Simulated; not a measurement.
# Rock-salt HfC

Method: PBE (PAW).

Settings: plane-wave cutoff 500 eV, 10×14×1 k mesh (along the axes of the cell as run), Fermi–Dirac smearing 0.05 eV, scalar-relativistic PAW data made under PBE.

Cell: relaxed at this level.

- surface energy of the (110) face = 3.57 J/m²
- work function of the (110) face = 3.58 eV

The slab of 16 atoms is relaxed and unreconstructed.

Spin–orbit coupling is not included.
